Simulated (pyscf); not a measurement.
PySCF, gas phase, ωB97X-D3(BJ)/def2-SVP geometries.

Task: F–Si(F)(O–SiH₃)–O–SiH₃ (SMILES F[Si](F)(O[SiH3])O[SiH3]) + H₂O (SMILES O) + HF (SMILES F) -> HO–Si(F)(O–SiH₃)–O–SiH₃ (SMILES O[Si](F)(O[SiH3])O[SiH3]) + HF (SMILES F) + HF (SMILES F)
Surface: singlet. Broken: F–Si, H–O, F–H. Formed: O–Si, F–H, F–H. Give ΔE‡ and ΔE from ωB97M-D3(BJ)/def2-TZVP, relative to the separated reactants.

Result: ΔE‡ = 6.0 kcal/mol, ΔE = +9.0 kcal/mol. Zero-point energy shifts the barrier by +2.5 kcal/mol. It is a multi-bond step, with an imaginary mode of 772i cm⁻¹. On the reactant side the descent ends in an adduct with a O–Si contact (not fully relaxed), 7.4 kcal/mol under the separated species and 13.1 kcal/mol under the saddle at ωB97X-D3(BJ)/def2-TZVP. On the product side the descent ends in a bound adduct, 17.3 kcal/mol under the separated species and 14.7 kcal/mol under the saddle at ωB97X-D3(BJ)/def2-TZVP. At ωB97M-D3(BJ) the saddle lies under the separated products, which points to a path from their complex (located at ωB97X-D3(BJ) alone), and parting the products costs more than the saddle. What is counted as formed (O–Si) is already present as a longer contact in the reactant adduct; forming that adduct is a step of its own. One saddle was located; it need not be the lowest between these sides.
